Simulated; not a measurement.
An input meant for BMe2H (C₂H₇B) (charge 0, singlet; with a point charge).

```yaml
crystal:
  periodic: [false, false, false]
  atoms:
    - {symbol: B, position_ang: [-0.542675, -0.926316, -0.028597]}
    - {symbol: C, position_ang: [2.405789, -1.044418, -0.002406]}
    - {symbol: H, position_ang: [2.928850, -1.544721, 1.966067]}
    - {symbol: H, position_ang: [3.371447, 0.743721, -0.438420]}
    - {symbol: H, position_ang: [3.198117, -2.577664, -1.162851]}
    - {symbol: C, position_ang: [-2.079996, 1.592552, 0.012048]}
    - {symbol: H, position_ang: [-2.793308, 1.855523, -1.942058]}
    - {symbol: H, position_ang: [-0.988769, 3.296013, 0.488348]}
    - {symbol: H, position_ang: [-3.795408, 1.502747, 1.185609]}
    - {symbol: H, position_ang: [-1.704048, -2.897418, -0.077740]}
basis:
  gaussian: {orbitals: def2-SVP, point_charges: [{charge: 2.00, position_ang: [4.360, -0.524, -0.770]}]}
hamiltonian: {xc: {name: r2SCAN}}
scf: {lower_state_search: light}
output: {forces: true}
```

```sh
$ dft run in.yaml --threads 4 --pin off --events-out ev --progress --plain --max-ram 3916MiB
```

Output, abridged:

```
Functional definition: r2SCAN
876 factors; their error is unknown
mean field evaluation 1: about -2612.6436 eV, gradient 1.4e2 eV
mean field evaluation 2: about -2237.0595 eV, gradient 2.2e2 eV
mean field evaluation 4: about -2623.7572 eV, gradient 1.4e2 eV
mean field evaluation 8: about -2640.7306 eV, gradient 1.2e2 eV
mean field evaluation 16: about -2833.4348 eV, gradient 8.9e0 eV
mean field evaluation 32: about -2813.0864 eV, gradient 4.2e1 eV
mean field evaluation 64: about -2833.0304 eV, gradient 1.7e0 eV
mean field evaluation 96: about -2833.1016 eV, gradient 2.6e0 eV
mean field -2834.22559974 eV, -104.1558696832 hartree, gradient 1.6e-5 eV, S^2 0.000000; 6 other end points of the search recorded, 0 dependent functions left out
reference -2834.22561561 eV, -104.1558702664 hartree; 12, 12 occupied and 65, 65 virtual orbitals, 876 factors
Total energy: -2834.22561561 eV, -104.1558702664 hartree
Atom 0 at    -0.542675    -0.926316    -0.028597 Å, force    -1.316240    -1.060632     0.007436 eV/Å
Atom 1 at     2.405789    -1.044418    -0.002406 Å, force     4.158229    -0.481528    -0.328440 eV/Å
Atom 2 at     2.928850    -1.544721     1.966067 Å, force    -0.347118     0.793279    -2.905911 eV/Å
Atom 3 at     3.371447     0.743721    -0.438420 Å, force     2.421674    -4.434985    -0.641920 eV/Å
Atom 4 at     3.198117    -2.577664    -1.162851 Å, force    -0.235733     2.327184     1.418741 eV/Å
Atom 5 at    -2.079996     1.592552     0.012048 Å, force    -1.510556     2.602466    -0.497428 eV/Å
Atom 6 at    -2.793308     1.855523    -1.942058 Å, force     1.130717    -0.569608     2.648066 eV/Å
Atom 7 at    -0.988769     3.296013     0.488348 Å, force    -1.495237    -2.620284    -0.640133 eV/Å
Atom 8 at    -3.795408     1.502747     1.185609 Å, force     2.542737    -0.120073    -1.522852 eV/Å
Atom 9 at    -1.704048    -2.897418    -0.077740 Å, force     1.281693     1.785634     0.036474 eV/Å
Dipole moment:    -4.628619     0.515183     0.632612 e Å
```

In this input the coordinates are in bohr but typed as ångström. The run converged. The result belongs to that input, not to the species as meant.

Timing: the run behind this (10 atoms in its input) took 3.5 s on 4 threads of AMD EPYC 7R43. The host was shared, so the time is rough. The program was a development build.
